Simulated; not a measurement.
# Nudged elastic band run: CH2NOS, charge -1

Input file:

```yaml
crystal:
  periodic: [false, false, false]
  atoms:
    - { symbol: "N", position_ang: [-0.805399, 0.120586, 0.104955] }
    - { symbol: C, position_ang: [0.628392, 0.160074, 0.052624] }
    - { symbol: O, position_ang: [1.233748, 0.283983, 1.130923] }
    - { symbol: S, position_ang: [1.265629, 0.058303, -1.572838] }
    - { symbol: H, position_ang: [-1.134792, -0.264873, 1.000483] }
    - { symbol: H, position_ang: [-1.187578, -0.358083, -0.716146] }
total_charge: -1
basis:
  gaussian: { orbitals: def2-SVP }
hamiltonian:
  xc: pbe
  dispersion: d4
neb:
  order_check: false
  images: 7
  f_tol: 0.05
  max_iterations: 60
  final_atoms:
    - { symbol: "N", position_ang: [-0.7153697, -0.37662051, 0.14406011] }
    - { symbol: C, position_ang: [0.64309761, 0.07925359, 0.05895509] }
    - { symbol: O, position_ang: [1.22338696, 0.34047816, 1.12651273] }
    - { symbol: S, position_ang: [1.24952043, 0.14750815, -1.57977043] }
    - { symbol: H, position_ang: [-1.18270209, 0.00121883, 0.97945917] }
    - { symbol: H, position_ang: [-1.21793322, -0.19184823, -0.72921567] }
  initial_path:
    images:
      - { positions_ang: [[-0.805399, 0.120586, 0.104955], [0.628392, 0.160074, 0.052624], [1.233748, 0.283983, 1.130923], [1.265629, 0.058303, -1.572838], [-1.134792, -0.264873, 1.000483], [-1.187578, -0.358083, -0.716146]] }
      - { positions_ang: [[-0.79112893, 0.05837564, 0.10721296], [0.63045965, 0.14804068, 0.05342694], [1.23761521, 0.2944726, 1.12182717], [1.25992477, 0.06883078, -1.56090418], [-1.14372218, -0.23494976, 1.00869453], [-1.19314852, -0.33477995, -0.73025642]] }
      - { positions_ang: [[-0.77685886, -0.00383472, 0.10947093], [0.63252731, 0.13600736, 0.05422988], [1.24148242, 0.30496221, 1.11273134], [1.25422054, 0.07935857, -1.54897036], [-1.15265237, -0.20502652, 1.01690606], [-1.19871905, -0.3114769, -0.74436685]] }
      - { positions_ang: [[-0.76258879, -0.06604508, 0.11172889], [0.63459496, 0.12397404, 0.05503282], [1.24534963, 0.31545181, 1.10363551], [1.24851632, 0.08988635, -1.53703654], [-1.16158255, -0.17510327, 1.02511759], [-1.20428957, -0.28817385, -0.75847727]] }
      - { positions_ang: [[-0.74831872, -0.12825544, 0.11398686], [0.63666262, 0.11194072, 0.05583576], [1.24921684, 0.32594142, 1.09453968], [1.24281209, 0.10041414, -1.52510272], [-1.17051274, -0.14518003, 1.03332912], [-1.20986009, -0.2648708, -0.7725877]] }
      - { positions_ang: [[-0.74008146, -0.1903467, 0.12150517], [0.63827137, 0.10376894, 0.05661559], [1.24275937, 0.3295756, 1.10253294], [1.24448918, 0.11218764, -1.53876965], [-1.17356008, -0.10858032, 1.01986163], [-1.21187837, -0.24661516, -0.76174469]] }
      - { positions_ang: [[-0.73184421, -0.25243797, 0.12902348], [0.63988011, 0.09559715, 0.05739543], [1.2363019, 0.33320979, 1.1105262], [1.24616626, 0.12396114, -1.55243657], [-1.17660741, -0.0719806, 1.00639414], [-1.21389666, -0.22835952, -0.75090168]] }
      - { positions_ang: [[-0.72360695, -0.31452924, 0.1365418], [0.64148886, 0.08742537, 0.05817526], [1.22984443, 0.33684398, 1.11851947], [1.24784335, 0.13573464, -1.5661035], [-1.17965475, -0.03538088, 0.99292666], [-1.21591494, -0.21010387, -0.74005868]] }
      - { positions_ang: [[-0.7153697, -0.37662051, 0.14406011], [0.64309761, 0.07925359, 0.05895509], [1.22338696, 0.34047816, 1.12651273], [1.24952043, 0.14750815, -1.57977043], [-1.18270209, 0.00121883, 0.97945917], [-1.21793322, -0.19184823, -0.72921567]] }
```

Run as:

```bash
$ dft run input.yaml --threads 1 --pin off --max-ram 2048MiB --backend cpu --events-out ev --progress --plain --runs-dir out
```

Output, in part (warnings, iteration lines, the closing report on the highest movable image, with atoms numbered from 0):

```
NEB end point (image 0): max|allowed force component| = 4.683e-3 eV/Å (the criterion of neb.relax_end_points is 1.000e-2)
NEB end point (image 8): max|allowed force component| = 4.451e-3 eV/Å (the criterion of neb.relax_end_points is 1.000e-2)
NEB iter   1: max|band force component| = 1.799e0 eV/Å  barrier→ = 0.1553 eV  barrier← = 0.1553 eV  Δτ_max = 0.0407 Å  (240 SCF iters)
NEB iter   2: max|band force component| = 8.494e-1 eV/Å  barrier→ = 0.0920 eV  barrier← = 0.0920 eV  Δτ_max = 0.1945 Å  (208 SCF iters)
NEB iter   3: max|band force component| = 3.472e0 eV/Å  barrier→ = 0.5067 eV  barrier← = 0.5067 eV  Δτ_max = 0.1009 Å  (235 SCF iters)
NEB iter   4: max|band force component| = 1.279e0 eV/Å  barrier→ = 0.0893 eV  barrier← = 0.0893 eV  Δτ_max = 0.1200 Å  (228 SCF iters)
NEB iter   5: max|band force component| = 6.484e-1 eV/Å  barrier→ = 0.0636 eV  barrier← = 0.0636 eV  Δτ_max = 0.0607 Å  (228 SCF iters)
NEB iter   6: max|band force component| = 6.073e-1 eV/Å  barrier→ = 0.0581 eV  barrier← = 0.0581 eV  Δτ_max = 0.0642 Å  (204 SCF iters)
NEB iter   7: max|band force component| = 2.215e-1 eV/Å  barrier→ = 0.0557 eV  barrier← = 0.0557 eV  CI = image 5  Δτ_max = 0.0324 Å  (206 SCF iters)
NEB iter   8: max|band force component| = 1.672e-1 eV/Å  barrier→ = 0.0564 eV  barrier← = 0.0564 eV  CI = image 5  Δτ_max = 0.0078 Å  (216 SCF iters)
NEB iter   9: max|band force component| = 1.159e-1 eV/Å  barrier→ = 0.0563 eV  barrier← = 0.0563 eV  CI = image 5  Δτ_max = 0.0035 Å  (218 SCF iters)
NEB iter  10: max|band force component| = 5.913e-2 eV/Å  barrier→ = 0.0562 eV  barrier← = 0.0562 eV  CI = image 5  Δτ_max = 0.0091 Å  (212 SCF iters)
NEB iter  11: max|band force component| = 1.466e-1 eV/Å  barrier→ = 0.0564 eV  barrier← = 0.0564 eV  CI = image 5  Δτ_max = 0.0046 Å  (218 SCF iters)
NEB iter  12: max|band force component| = 6.647e-2 eV/Å  barrier→ = 0.0562 eV  barrier← = 0.0562 eV  CI = image 5  Δτ_max = 0.0031 Å  (222 SCF iters)
NEB iter  13: max|band force component| = 2.356e-2 eV/Å  barrier→ = 0.0562 eV  barrier← = 0.0562 eV  CI = image 5  Δτ_max = 0.0000 Å  (368 SCF iters)
Total energy: -15426.85591593 eV, -566.9264982118 hartree
Atom 0 at    -0.735568    -0.124345     0.117334 Å, force    -0.013741    -0.004359     0.005575 eV/Å
Atom 1 at     0.650356     0.121707     0.056509 Å, force    -0.004809     0.002444    -0.010497 eV/Å
Atom 2 at     1.249570     0.314342     1.130633 Å, force     0.005010    -0.000870     0.005551 eV/Å
Atom 3 at     1.276504     0.107155    -1.582918 Å, force     0.001397    -0.000044     0.002272 eV/Å
Atom 4 at    -1.198173    -0.136570     1.029031 Å, force     0.005578     0.002141    -0.002995 eV/Å
Atom 5 at    -1.242689    -0.282300    -0.750588 Å, force     0.006566     0.000688     0.000094 eV/Å
Dipole moment:    -0.782196    -0.126060     0.192917 e Å
```

The run converged. A vibrational analysis at the climbing image gives one clearly imaginary mode, 441i cm⁻¹: a first-order saddle point. Limits of this set-up: an anion without diffuse functions, the dipole of an ion depends on the origin.

Final band (atoms are numbered from 1 in the order of the input):

```
image  path coordinate (Å)  energy (kcal/mol)  height of N1 over the plane of its neighbours (Å)
    0                 0.00                0.0                                              -0.33
    1                 0.07                0.1                                              -0.27
    2                 0.13                0.5                                              -0.21
    3                 0.20                0.9                                              -0.14
    4                 0.26                1.2                                              -0.07
    5                 0.33                1.3                                               0.00
    6                 0.44                1.0                                               0.12
    7                 0.54                0.3                                               0.23
    8                 0.65                0.0                                               0.33
```

Time of the run: 2 min on 1 thread of Arm Neoverse V2, with other jobs on the host, peak memory 0.13 GiB.
